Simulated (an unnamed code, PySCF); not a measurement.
System: C2H9OSi2, net charge 0, doublet state. It need not be the lowest isomer of its formula. 
Structure (B3LYP-D3(BJ)/def2-TZVP (unnamed code) minimum search):
```xyz
14

C      2.7245     0.8325     0.2622
Si     1.5882    -0.5895     0.0418
O      0.0474    -0.0382     0.0129
Si    -1.5480    -0.3890    -0.1437
C     -2.5288     1.1905    -0.0437
H      3.8018     0.7139     0.3106
H      2.3723     1.8536     0.3542
H      1.7514    -1.5646     1.1519
H      1.8886    -1.3061    -1.2256
H     -1.7749    -1.0611    -1.4476
H     -1.9518    -1.3215     0.9383
H     -2.2399     1.8794    -0.8398
H     -2.3677     1.6889     0.9141
H     -3.5973     0.9849    -0.1439
```
Charge 0, spin multiplicity 2.


Quantity: enthalpy of formation at 298 K (from the atomisation energy, B3LYP-D3(BJ)/def2-TZVP harmonic zero-point and thermal terms from PySCF, and the atoms' enthalpies of formation in the G2/97 table, which holds older values for B and Si; no spin-orbit terms, and no core term in the frozen-core levels), in kcal/mol. Cores are frozen in the correlated levels unless marked. Open shells are spin-unrestricted. Spin-orbit coupling is left out. No relativistic terms. The coupled-cluster limit lacks core correlation, which all-electron functionals hold. Basis-set limits of correlation are two-point, X^-3; Hartree-Fock from the larger set.

| level | program | enthalpy of formation at 298 K (kcal/mol) |
|---|---|---|
| PBE0-D4/def2-TZVP | unnamed code + dftd4 | -59.6 |
| BHLYP-D4/def2-TZVPD | unnamed code + dftd4 | -48.5 |
| r2SCAN0-D4/def2-TZVPD | unnamed code + dftd4 | -60.1 |
| MP2/STO-3G | unnamed code | -88.3 |

Question: What does CCSD(T)/CBS(cc-pV(T+d)Z,cc-pV(Q+d)Z) (unnamed code) give?

Answer: -70.5 kcal/mol, so MP2/STO-3G differs from it by -17.8 kcal/mol.
